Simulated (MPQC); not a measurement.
**NO2 (nitrogen dioxide) at 6 levels**

Aim: a comparison of 6 runs (UHF/3-21G, UHF/def2-SVP, UPBE/3-21G, UB3LYP/6-31G*, UPBE/def2-SVP, UPBE0/def2-SVP) of NO2 (nitrogen dioxide). 

The results are computed with MPQC 2.3.1.

2 further runs of the same task are left out: 2 that didn't finish.

## 1. The structure to begin with

The species is NO2 (3 atoms), meant as a doublet with charge 0. As SMILES, `[O]N=O`. The coordinates come from a GFN2-xTB relaxation.

Bond lengths: O1–N2 1.181 Å, N2–O3 1.181 Å. Angles: O1–N2–O3 137.9°.

## 2. Energy and forces at UHF/3-21G (run 1)

File input.in:

```
molecule<Molecule>: (
    symmetry = c1
    unit = angstrom
    { atoms geometry } = {
        O  [ 0.201690    -1.092400    -0.004860 ]
        N  [ -0.247880    -0.008390    -0.136210 ]
        O  [ 0.046180     1.100790     0.141070 ]
    }
)
basis<GaussianBasisSet>: (
    name = "3-21G"
    molecule = $:molecule
    basisdir = "."
    puream = yes
)
mpqc: (
    checkpoint = no
    savestate = no
    restart = no
    do_energy = yes
    do_gradient = yes
    optimize = no
    mole<UHF>: (
        molecule = $:molecule
        basis = $:basis
        total_charge = 0
        multiplicity = 2
        memory = 1000000000
        print_evals = yes
        print_npa = yes
        maxiter = 120
        value_accuracy = 1e-08
        guess_wavefunction<UHF>: (
            molecule = $:molecule
            total_charge = 0
            multiplicity = 2
            memory = 1000000000
            value_accuracy = 1e-3
            basis<GaussianBasisSet>: (
                name = "STO-3G"
                molecule = $:molecule
            )
        )
    )
)
```

The basis set 3-21G is read from a file made from the Basis Set Exchange's data (not shown).

The run is started by

```sh
$ mpqc input.in > input.out
```

The log of the run:

```text
MPQC: Massively Parallel Quantum Chemistry
[...]
      USCF::init: total charge = 0
[...]
      iter     1 energy = -200.6451600630 delta = 5.50227e-01
[...]
  <S^2>      = 0.764911
  total scf energy = -202.8418561265
[...]
Value of the MolecularEnergy: -202.8418561265
  Gradient of the MolecularEnergy:
      1   -0.0152101144
      2    0.0317959209
      3   -0.0049574105
      4    0.0259279060
      5    0.0011714562
      6    0.0142784982
      7   -0.0107177916
      8   -0.0329673771
      9   -0.0093210877
  Function Parameters:
    value_accuracy    = 8.592449e-09 (1.000000e-08) (computed)
[...]
      symmetry = c1
[...]
      nbasis = 27
[...]
    nalpha = 12
    nbeta = 11
[...]
```

It took 0.24 s on 1 thread of Arm Neoverse V1, shared host.

## 3. Energy and forces at UHF/def2-SVP (run 2)

File mol.in:

```
% NO2
molecule<Molecule>: (
  symmetry = c1
  unit = angstrom
  { atoms geometry } = {
    O  [ 0.201690    -1.092400    -0.004860 ]
    N  [ -0.247880    -0.008390    -0.136210 ]
    O  [ 0.046180     1.100790     0.141070 ]
  }
)
basis<GaussianBasisSet>: (
  name = "def2-SVP"
  molecule = $:molecule
  basisdir = "."
  puream = yes
)
mpqc: (
  checkpoint = no
  savestate = no
  restart = no
  do_energy = yes
  do_gradient = yes
  optimize = no
  mole<UHF>: (
    molecule = $:molecule
    basis = $:basis
    total_charge = 0
    multiplicity = 2
    memory = 1000000000
    print_evals = yes
    print_npa = yes
    maxiter = 120
    value_accuracy = 1e-08
    guess_wavefunction<UHF>: (
      molecule = $:molecule
      total_charge = 0
      multiplicity = 2
      memory = 1000000000
      value_accuracy = 1e-3
      basis<GaussianBasisSet>: (
        name = "STO-3G"
        molecule = $:molecule
      )
    )
  )
)
```

The basis set def2-SVP is read from a file made from the Basis Set Exchange's data (not shown).

The run is started by

```sh
$ mpqc mol.in > mol.out
```

The log of the run:

```text
MPQC: Massively Parallel Quantum Chemistry
[...]
      USCF::init: total charge = 0
[...]
      iter     1 energy = -200.6451600630 delta = 5.50227e-01
[...]
  <S^2>      = 0.766666
  total scf energy = -203.8658228158
[...]
Value of the MolecularEnergy: -203.8658228158
  Gradient of the MolecularEnergy:
      1    0.0178277014
      2   -0.0569437363
      3    0.0037396995
      4   -0.0274236927
      5   -0.0005905567
      6   -0.0150339763
      7    0.0095959912
      8    0.0575342930
      9    0.0112942768
  Function Parameters:
    value_accuracy    = 8.445693e-09 (1.000000e-08) (computed)
[...]
      symmetry = c1
[...]
      nbasis = 42
[...]
    nalpha = 12
    nbeta = 11
[...]
```

Wall time 1.2 s (1 thread of Arm Neoverse V1, shared host).

Runs 3 to 5 aren't shown in full; the table further down has their settings and results.

## 4. Energy and gradient at UPBE0/def2-SVP (run 6)

File mol.in:

```
% NO2
molecule<Molecule>: (
   symmetry = c1
   unit = angstrom
   { atoms geometry } = {
      O  [ 0.201690      -1.092400      -0.004860 ]
      N  [ -0.247880      -0.008390      -0.136210 ]
      O  [ 0.046180       1.100790       0.141070 ]
   }
)
basis<GaussianBasisSet>: (
   name = "def2-SVP"
   molecule = $:molecule
   basisdir = "."
   puream = yes
)
mpqc: (
   checkpoint = no
   savestate = no
   restart = no
   do_energy = yes
   do_gradient = yes
   optimize = no
   mole<UKS>: (
      molecule = $:molecule
      basis = $:basis
      total_charge = 0
      multiplicity = 2
      memory = 1000000000
      print_evals = yes
      print_npa = yes
      maxiter = 120
      value_accuracy = 1e-08
      functional<SumDenFunctional>: (
         a0 = 0.25
         coefs = [ 0.75 1 ]
         funcs: [ <PBEXFunctional>: () <PBECFunctional>: () ]
      )
      integrator<RadialAngularIntegrator>: ( grid = xfine )
      guess_wavefunction<UHF>: (
         molecule = $:molecule
         total_charge = 0
         multiplicity = 2
         memory = 1000000000
         value_accuracy = 1e-3
         basis<GaussianBasisSet>: (
            name = "MINI (Huzinaga)"
            molecule = $:molecule
         )
      )
   )
)
```

The basis set def2-SVP is read from a file made from the Basis Set Exchange's data (not shown).

The run is started by

```sh
$ mpqc mol.in > mol.out
```

The log of the run:

```text
MPQC: Massively Parallel Quantum Chemistry
[...]
      USCF::init: total charge = 0
[...]
      iter     1 energy = -202.1377155410 delta = 5.47725e-01
[...]
  Integrated electron density error = -0.000132896630
  iter     1 energy = -204.3386714313 delta = 1.63652e-01
  Integrated electron density error = -0.000230134165
  iter     2 energy = -204.6589525614 delta = 3.20060e-02
[...]
  Integrated electron density error = 0.000000131928
  iter    19 energy = -204.7078011790 delta = 3.56118e-08
  Integrated electron density error = 0.000000131927
  iter    20 energy = -204.7078011790 delta = 1.37148e-08
  Integrated electron density error = 0.000000131927
  iter    21 energy = -204.7078011792 delta = 1.17526e-08
[...]
  <S^2>      = 0.753327
  total scf energy = -204.7078011792
[...]
  Integrated electron density error = 0.000000131826
  Total Gradient:
[...]
Value of the MolecularEnergy: -204.7078011792
  Gradient of the MolecularEnergy:
      1   -0.0069640724
      2   -0.0019536472
      3   -0.0040080472
      4    0.0142932297
      5    0.0009413385
      6    0.0079022099
      7   -0.0073291573
      8    0.0010123087
      9   -0.0038941628
  Unrestricted Kohn-Sham (UKS) Parameters:
    Function Parameters:
[...]
        symmetry = c1
[...]
        nbasis = 42
[...]
      nalpha = 12
      nbeta = 11
[...]
```

Run time: 17 s. Hardware: 1 thread of Arm Neoverse V1, shared host.

## 5. The series

| run | level | starting guess | integration grid | energy (Eh) | ⟨S²⟩ | largest force (eV/Å) | wall time |
| --- | --- | --- | --- | --- | --- | --- | --- |
| 1 | UHF/3-21G | STO-3G | – | -202.841856 | 0.765 | 1.846 | 0.24 s |
| 2 | UHF/def2-SVP | STO-3G | – | -203.865823 | 0.767 | 3.074 | 1.2 s |
| 3 | UPBE/3-21G | huckel STO-3G | xfine | -203.706677 | 0.751 | 6.035 | 7.5 s |
| 4 | UB3LYP/6-31G* (spherical functions) | STO-3G | xfine | -205.066091 | 0.753 | 2.231 | 16 s |
| 5 | UPBE/def2-SVP | huckel STO-3G | xfine | -204.735022 | 0.751 | 2.206 | 15 s |
| 6 | UPBE0/def2-SVP | MINI (Huzinaga) | xfine | -204.707801 | 0.753 | 0.841 | 17 s |

## 6. Outcome

| quantity | value |
| --- | --- |
| run 6: total energy | -204.70780 Eh |
| run 6: ⟨S²⟩ | 0.753 |
| run 6: largest force on an atom | 0.841 eV/Å |

**Reading.** Totals of different functionals can't be ranked against each other. All runs together took 57 s, the longest 17 s.
